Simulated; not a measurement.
in.yaml

```yaml
crystal:
  periodic: [false, false, false]
  atoms:
    - {symbol: H, position_ang: [-2.434290, 0.000000, -0.000002]}
    - {symbol: H, position_ang: [-1.499290, 0.000000, -0.000001]}
    - {symbol: Si, position_ang: [0.083710, 0.000000, 0.000000]}
    - {symbol: H, position_ang: [0.533684, -1.416253, 0.000001]}
    - {symbol: H, position_ang: [0.533685, 0.708126, -1.226511]}
    - {symbol: H, position_ang: [0.533683, 0.708127, 1.226511]}
basis:
  gaussian: {orbitals: STO-3G}
magnetization: {spin_polarized: false, initial_magnetization: 1}
correlation: {method: bccd, electrons: outside_noble_gas}
scf: {omitted_lower_state_checks: [cluster_reference]}
```

```sh
$ dft run in.yaml --threads 1 --pin off --events-out ev --progress --plain --max-ram 2393MiB
```

Roughly how long does this take on 1 thread of Intel Xeon Platinum 8488C, shared host, and how much host memory?

0.21 s wall and 0.16 GiB.

```
these checks for a lower state are left out or cut short: cluster_reference
154 factors; integrals over basis functions are off by at most 3.0e-5 eV
mean field evaluation 1: about -7845.7406 eV, gradient 7.0e0 eV
mean field evaluation 2: about -7845.7618 eV, gradient 6.9e0 eV
mean field evaluation 4: about -7846.1578 eV, gradient 5.5e-1 eV
mean field evaluation 8: about -7846.1659 eV, gradient 3.0e-3 eV
mean field -7846.16587486 eV, -288.3412775789 hartree, gradient 2.4e-6 eV, S^2 0.750000; 0 other end points of the search recorded, 0 dependent functions left out
5 core orbitals not correlated: weight in the atoms' cores, before any rotation towards them, 1.000 or more for the frozen orbitals, at most 0.000 for the correlated occupied ones
reference -7846.16587486 eV, -288.3412775789 hartree; 5, 4 occupied and 4, 5 virtual orbitals, 154 factors
second order -1.38311867 eV of doubles, -0.11365321 eV of singles
cycle   1  -2.01622700 eV  change   -5.1e-1 eV  update   6.1e-2
cycle   2  -2.27675095 eV  change   -2.6e-1 eV  update   2.3e-2
cycle   3  -2.28275659 eV  change   -6.0e-3 eV  update   4.2e-3
cycle   4  -2.28778989 eV  change   -5.0e-3 eV  update   1.6e-3
cycle   5  -2.28678807 eV  change    1.0e-3 eV  update   3.8e-4
cycle   6  -2.28684844 eV  change   -6.0e-5 eV  update   1.4e-4
cycle   7  -2.28690955 eV  change   -6.1e-5 eV  update   3.4e-5
cycle   8  -2.28687321 eV  change    3.6e-5 eV  update   9.0e-6
cycle   9  -2.28687263 eV  change    5.8e-7 eV  update   3.2e-6
Total energy: -7848.45274749 eV, -288.4253185980 hartree
Checks for a lower state left out: cluster_reference
```
